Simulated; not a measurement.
Input for the program: R-PBE0/def2-TZVPPD on CF4 (SMILES FC(F)(F)F) with ghost functions, monomers drawn apart or pushed together. Files ending in .json are basis or fitting sets from the Basis Set Exchange.

Input:
```yaml
crystal:
  periodic: [false, false, false]
  atoms:
    - {symbol: F, position_ang: [-0.70530000, 1.00706946, 0.34583593]}
    - {symbol: C, position_ang: [-0.00977418, -0.00812218, -0.14827193]}
    - {symbol: F, position_ang: [-0.01404889, 0.05740400, -1.47300573]}
    - {symbol: F, position_ang: [1.23901705, 0.05469303, 0.29271550]}
    - {symbol: F, position_ang: [-0.55898065, -1.15088893, 0.23904282]}
basis:
  gaussian:
    orbitals: def2-TZVPPD.json
    ghost_atoms:
      - {symbol: H, position_ang: [-0.27557003, 0.24065282, 3.04121738]}
      - {symbol: H, position_ang: [0.31848874, -0.20574059, 3.07566331]}
hamiltonian:
  xc: {name: PBE0}
scf: {lower_state_search: off}
```

Program output:

```
WARN dft: RAYON_NUM_THREADS=1 ignored (pool sized by the plan → 1); use --threads N
Functional definition: PBE0
these checks for a lower state are left out or cut short: stability, starts, cluster_reference, orbital_swaps, neighbouring_geometries, increment
integrals: 0.13 GiB planned
1066 factors; their error is unknown
mean field: 1.23 GiB planned
mean field evaluation 1: about -11896.1215 eV, gradient 4.7e1 eV
mean field evaluation 2: about -11893.4699 eV, gradient 6.6e1 eV
mean field evaluation 4: about -11898.8254 eV, gradient 7.8e-1 eV
mean field evaluation 8: about -11898.8574 eV, gradient 9.3e-3 eV
mean field -11898.85739413 eV, -437.2749438992 hartree, gradient 6.7e-6 eV, S^2 0.000000; 0 other end points of the search recorded, 0 dependent functions left out
reference -11898.85743155 eV, -437.2749452741 hartree; 21, 21 occupied and 210, 210 virtual orbitals, 1066 factors
Total energy: -11898.85743155 eV, -437.2749452741 hartree
Checks for a lower state left out: stability, starts, cluster_reference, orbital_swaps, neighbouring_geometries, increment
```

Self-consistency was reached.

Cost: very roughly 2.1 core-seconds.
